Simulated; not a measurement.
Born–Oppenheimer molecular dynamics of BH$_{4}$NO (7 atoms, charge 0, multiplicity 1). It starts from a relaxed structure.

Method: RKS revPBE/def2-SVP.

```json
{
  "ensemble": "NVT, Langevin thermostat",
  "time step": "1 fs",
  "steps asked": "150",
  "set temperature": "200 K",
  "friction": "0.5 /fs",
  "seed": "661443"
}
```

First frame:

```xyz
7
Properties=species:S:1:pos:R:3
B 0.056 0.066 0.007
O -0.008 -0.532 1.256
H -0.887 -0.420 1.653
N 1.267 0.002 -0.720
H 2.102 -0.467 -0.367
H 1.379 0.421 -1.640
H -0.904 0.647 -0.482
```

Question: What does the run give?

Answer: All steps were run.

```json
{
 "steps done": "150",
 "time covered": "150 fs",
 "mean temperature over the second half": "200 K",
 "spread of the potential energy over the second half": "7.7 meV per atom",
 "mean potential energy of the second half above the start": "18.8 meV per atom"
}
```

A run of 0.15 ps of so small a system gives no equilibrium averages. The friction is so strong that the motion is overdamped, so the time scale means little.

Question: What happens to the structure?

Answer: The same pairs are bonded in the first frame and the last. Pairs count as bonded within 1.25 times the sum of covalent radii (0.12 Å more for H–H). Another seed would give other details.

Question: How do temperature and energy run in time?

Answer: 
```json
{"time (fs)": "0", "T (K)": "171", "potential energy less start (eV)": "0.000"}
{"time (fs)": "12", "T (K)": "343", "potential energy less start (eV)": "0.069"}
{"time (fs)": "24", "T (K)": "154", "potential energy less start (eV)": "0.174"}
{"time (fs)": "36", "T (K)": "205", "potential energy less start (eV)": "0.119"}
{"time (fs)": "48", "T (K)": "285", "potential energy less start (eV)": "0.128"}
{"time (fs)": "60", "T (K)": "128", "potential energy less start (eV)": "0.154"}
{"time (fs)": "72", "T (K)": "165", "potential energy less start (eV)": "0.159"}
{"time (fs)": "84", "T (K)": "92", "potential energy less start (eV)": "0.159"}
{"time (fs)": "96", "T (K)": "272", "potential energy less start (eV)": "0.191"}
{"time (fs)": "108", "T (K)": "134", "potential energy less start (eV)": "0.080"}
{"time (fs)": "120", "T (K)": "100", "potential energy less start (eV)": "0.095"}
{"time (fs)": "132", "T (K)": "282", "potential energy less start (eV)": "0.080"}
{"time (fs)": "144", "T (K)": "245", "potential energy less start (eV)": "0.214"}
```

Time of the run: 85 s on 1 thread of Intel(R) Xeon(R) 6975P-C (Granite Rapids), on a shared host, peak memory 0.11 GiB.
